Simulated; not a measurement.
Input (PBE0/def2-TZVP):

Input:
```yaml
crystal:
  periodic: [false, false, false]
  atoms:
    - {symbol: O, position_ang: [-0.03358599, 1.35244432, -0.19132675]}
    - {symbol: C, position_ang: [-0.02298824, 0.02608309, 0.34390833]}
    - {symbol: H, position_ang: [0.79751410, 1.78006367, 0.04092007]}
    - {symbol: H, position_ang: [0.10297798, 0.08688173, 1.44150946]}
    - {symbol: C, position_ang: [-1.33803449, -0.58604795, 0.05002014]}
    - {symbol: C, position_ang: [1.14695488, -0.79080276, -0.21079365]}
    - {symbol: H, position_ang: [1.07992468, -0.84954531, -1.29760345]}
    - {symbol: H, position_ang: [-2.17250250, 0.04060755, -0.22648968]}
    - {symbol: H, position_ang: [2.09977048, -0.32776419, 0.05824743]}
    - {symbol: H, position_ang: [-1.49388676, -1.64185974, 0.21779862]}
    - {symbol: H, position_ang: [1.13929704, -1.80333248, 0.19742255]}
basis:
  gaussian:
    orbitals: def2-TZVP
hamiltonian:
  xc: {name: PBE0}
magnetization: {spin_polarized: true, initial_magnetization: 1}
```

Output:

```
Functional definition: PBE0
integrals: 0.07 GiB planned
999 factors; their error is unknown
mean field: 0.87 GiB planned
mean field evaluation 1: about -5258.3536 eV, gradient 4.3e1 eV
mean field evaluation 2: about -5254.8114 eV, gradient 5.2e1 eV
mean field evaluation 4: about -5266.3104 eV, gradient 2.6e0 eV
mean field evaluation 8: about -5266.3376 eV, gradient 6.1e-2 eV
mean field evaluation 16: about -5266.3240 eV, gradient 1.1e-4 eV
mean field -5266.32399378 eV, -193.5338371288 hartree, gradient 1.6e-5 eV, S^2 0.755008; 0 other end points of the search recorded, 0 dependent functions left out
reference -5266.32402305 eV, -193.5338382046 hartree; 17, 16 occupied and 149, 150 virtual orbitals, 999 factors
Total energy: -5266.32402305 eV, -193.5338382046 hartree
```

It need not be the lowest isomer of its formula.
